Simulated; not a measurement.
C₂H₃Cl, charge +2, singlet, at a GFN2-xTB geometry of the parent state (a state made from the parent by changing its charge); the program with PBE/cc-pVDZ.

The input:
Input:
```yaml
crystal:
  periodic: [false, false, false]
  atoms:
    - {symbol: C, position_ang: [-0.00166171, 0.75402237, -0.00088725]}
    - {symbol: C, position_ang: [1.28837330, 1.02145870, -0.01345388]}
    - {symbol: Cl, position_ang: [-0.62447944, -0.84989830, 0.00694605]}
    - {symbol: H, position_ang: [-0.77301421, 1.50855401, 0.00553160]}
    - {symbol: H, position_ang: [2.03491225, 0.24685501, -0.01961314]}
    - {symbol: H, position_ang: [1.63398290, 2.03997571, -0.01795455]}
basis:
  gaussian:
    orbitals: cc-pVDZ
hamiltonian:
  xc: pbe
total_charge: 2
```

What the program printed (banner, timings and long lists left out):

```
Functional definition: PBE
798 factors; their error is unknown
mean field evaluation 1: about -14574.6457 eV, gradient 1.0e2 eV
mean field evaluation 2: about -14472.4253 eV, gradient 2.0e2 eV
mean field evaluation 4: about -14607.3222 eV, gradient 2.4e1 eV
mean field evaluation 8: about -14608.9310 eV, gradient 1.2e-1 eV
mean field evaluation 16: about -14608.8960 eV, gradient 6.4e-4 eV
mean field evaluation 32: about -14605.2831 eV, gradient 1.4e-3 eV
mean field -14608.89600605 eV, -536.8670259571 hartree, gradient 1.6e-5 eV, S^2 0.000000; 3 other end points of the search recorded, 0 dependent functions left out
reference -14608.89602882 eV, -536.8670267937 hartree; 15, 15 occupied and 46, 46 virtual orbitals, 798 factors
Total energy: -14608.89602882 eV, -536.8670267937 hartree
```
